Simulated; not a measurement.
Rock-salt YN, treated with r²SCAN+rVV10 (plane waves, PAW).

Run with plane-wave cutoff 560 eV, 12×12×12 k mesh, Fermi–Dirac smearing 0.01 eV, scalar-relativistic PAW data made under PBE.

Cell (relaxed at this level):

Space group Fm-3m (No. 225); a = 4.884 Å, b = 4.884 Å, c = 4.884 Å, α = 90.00°, β = 90.00°, γ = 90.00°

```tsv
atom	site	symmetry	x	y	z
Y	4a	m-3m	0.0000	0.0000	0.0000
N	4b	m-3m	0.5000	0.5000	0.5000
```
(The calculation used a cell of 2 atoms; values per cell refer to that cell.)

Give the computed direct gap at Γ, pressure derivative B′ of the bulk modulus and smallest direct gap on the k points sampled.


- direct gap at Γ: 3.56 eV
- pressure derivative B′ of the bulk modulus: 4.2
- smallest direct gap on the k points sampled: 0.94 eV

Spin–orbit coupling is not included.

The computed numbers hold no vibrational or temperature effects.

Computing time: roughly 22 core-seconds.
